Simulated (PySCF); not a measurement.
Partial charges of `C=C/C=C/C`

Compound: C₅H₈.
Z-matrix (Å and degrees, PBE0-D3(BJ)/def2-SVP geometry), rows numbered from 1:
```
C 
C   1  1.3408
C   2  1.4523  1  124.49
C   3  1.3435  2  124.29  1   180.00
C   4  1.4893  3  125.46  2   179.97
H   1  1.0923  2  121.65  3  -180.00
H   1  1.0946  2  121.21  3    -0.03
H   2  1.0971  1  119.22  3  -179.98
H   3  1.0978  2  116.66  1     0.01
H   4  1.0982  3  117.98  2     0.03
H   5  1.0998  4  111.77  3     0.24
H   5  1.1034  4  111.21  3   121.18
H   5  1.1034  4  111.19  3  -120.67
```

Density: PBE0/pcSseg-1 (PySCF); schemes: Mulliken, IAO, Hirshfeld and ESP-fitted. Isolated species at its PBE0-D3(BJ)/def2-SVP geometry (one conformer only).

Q: Which atoms carry the highest charge in the Mulliken, IAO, Hirshfeld and ESP-fitted schemes?

A: The schemes don't all agree: Mulliken H12 and H13 (+0.131); IAO H6, H12 and H13 (+0.150); Hirshfeld H12 and H13 (+0.047); ESP-fitted H9 (+0.204).

Q: At which atom do the 4 schemes differ most?

A: At C1: from -0.429 (ESP-fitted) to -0.105 e (Hirshfeld), 0.324 e apart.

Q: What partial charge does each atom carry?

A: In e:

| atom | environment | Mulliken | IAO | Hirshfeld | ESP-fitted |
| --- | --- | --- | --- | --- | --- |
| C1 | terminal =CH2 carbon | -0.168 | -0.317 | -0.105 | -0.429 |
| C2 | alkene CH carbon | -0.187 | -0.130 | -0.048 | -0.080 |
| C3 | alkene CH carbon | -0.106 | -0.155 | -0.059 | -0.290 |
| C4 | alkene CH carbon | -0.236 | -0.127 | -0.034 | +0.004 |
| C5 | allylic carbon | -0.225 | -0.415 | -0.113 | -0.367 |
| H6 | vinylic hydrogen | +0.121 | +0.150 | +0.045 | +0.177 |
| H7 | vinylic hydrogen | +0.116 | +0.141 | +0.043 | +0.181 |
| H8 | vinylic hydrogen | +0.104 | +0.141 | +0.046 | +0.141 |
| H9 | vinylic hydrogen | +0.102 | +0.134 | +0.043 | +0.204 |
| H10 | vinylic hydrogen | +0.102 | +0.135 | +0.043 | +0.108 |
| H11 | methyl hydrogen | +0.117 | +0.143 | +0.046 | +0.111 |
| H12 | methyl hydrogen | +0.131 | +0.150 | +0.047 | +0.120 |
| H13 | methyl hydrogen | +0.131 | +0.150 | +0.047 | +0.120 |

Mean size of the charges over all atoms: ESP-fitted 0.179 e, IAO 0.176 e, Mulliken 0.142 e, Hirshfeld 0.055 e. Each set sums to the total charge, 0, to within 0.001 e. The IAO scheme projects the occupied orbitals on a minimal set of polarised atomic orbitals and counts the electrons in each atom's part of it. The Mulliken scheme counts on each atom the diagonal of the density matrix times the overlap matrix over that atom's basis functions.

Q: Sum the charges by element.

A: 
```
element  atoms  Mulliken     IAO  Hirshfeld  ESP-fitted
      C      5    -0.923  -1.144     -0.359      -1.162
      H      8    +0.923  +1.144     +0.359      +1.162
```

Q: How closely do the schemes follow one another over all atoms?

A: Correlation coefficient and root-mean-square difference: IAO with Hirshfeld 0.99, 0.135 e; Hirshfeld with ESP-fitted 0.96, 0.156 e; IAO with ESP-fitted 0.95, 0.070 e; Mulliken with Hirshfeld 0.93, 0.096 e; Mulliken with IAO 0.93, 0.080 e; Mulliken with ESP-fitted 0.81, 0.127 e.

The PBE0/pcSseg-1 NMR shielding run behind this (13 atoms in its input) needed 13 s (wall time) on one thread (processor not recorded).
